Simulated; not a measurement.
CH₈BN (`[BH3-][NH2+]C`). The species carries charge 0 and has multiplicity 1.

```xyz
11

B     0.624   -1.020   -0.621
N    -0.597   -0.077   -0.105
C    -0.165    1.074    0.698
H     0.102   -1.910   -1.259
H     1.175   -1.414    0.387
H     1.327   -0.296   -1.296
H    -1.115    0.243   -0.918
H    -1.237   -0.654    0.432
H     0.515    1.673    0.096
H     0.382    0.700    1.562
H    -1.012    1.681    1.025
```

Question: What are the harmonic wavenumbers in cm⁻¹ at PBE0-D4/def2-TZVP (finite differences of forces, unscaled)? (Estimate.)

Answer: the program gave: 182, 249, 323, 653, 699, 890, 941, 1055, 1119, 1139, 1176, 1177, 1186, 1288, 1350, 1448, 1490, 1499, 1652, 2430, 2485, 2487, 3069, 3156, 3177, 3501, 3564.

Question: Is this a minimum?

Answer: Yes, all 27 modes are real.

Question: Give the ideal-gas thermochemistry at 298.15 K and 1 bar (rigid rotor, harmonic oscillator; point group Cs, symmetry number 1).

Answer: Zero-point energy 259.5 kJ/mol; H(298) − E = 274.6 kJ/mol; entropy 279.3 J/(mol·K), of which translation 156.3, rotation 95.0, vibration 28.0; G(298) − E = 191.4 kJ/mol.

Wall-clock times of runs on this molecule (11 atoms): PBE0-D4/def2-TZVP relaxation, 14 s; PBE0-D4/def2-TZVP vibrational analysis, 97 s. They ran on 2 threads (processor not recorded). The program was a development build.
